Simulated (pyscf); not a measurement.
Structures and frequencies: ωB97X-D3(BJ)/def2-SVP in PySCF.

Q: For the elementary gas-phase step `[CH4]` + `[CH3][Al]([F])[Cl]` → `[CH3][Al]([F])[CH2][Cl]` + `[H][H]` (singlet surface; C–H, C–H, Al–Cl broken, Al–C, C–Cl, H–H formed), what barrier and reaction energy does B3LYP-D3(BJ)/def2-TZVP give, measured from the separated reactants?

A: ΔE‡ = 378.4 kJ/mol, ΔE = +254.9 kJ/mol. ωB97M-D3(BJ)/def2-TZVP gives 389.7 kJ/mol and +257.6 kJ/mol. Zero-point energy shifts the barrier by -21.9 kJ/mol. It is a multi-bond step, with an imaginary mode of 366i cm⁻¹. On the reactant side the descent ends in a complex (not fully relaxed), 17.5 kJ/mol under the separated species and 401.4 kJ/mol under the saddle at ωB97X-D3(BJ)/def2-TZVP. On the product side the descent ends in an adduct with a Al–Cl contact, 2.7 kJ/mol under the separated species and 135.0 kJ/mol under the saddle at ωB97X-D3(BJ)/def2-TZVP. What is counted as broken (Al–Cl) persists as a contact inside the product molecule H₃C–Al(F)–CH₂–Cl, and remains there once H₂ has left. The same reactants have a lower exit, to H₃C–Al(CH₃)–F + HCl (barrier +179.1 kJ/mol at ωB97M-D3(BJ)/def2-TZVP, against +389.7 kJ/mol here). H₃C–Al(F)–CH₂–Cl is closed by a dative Al–Cl contact. This is the saddle that the search found; another between the same sides may lie lower.
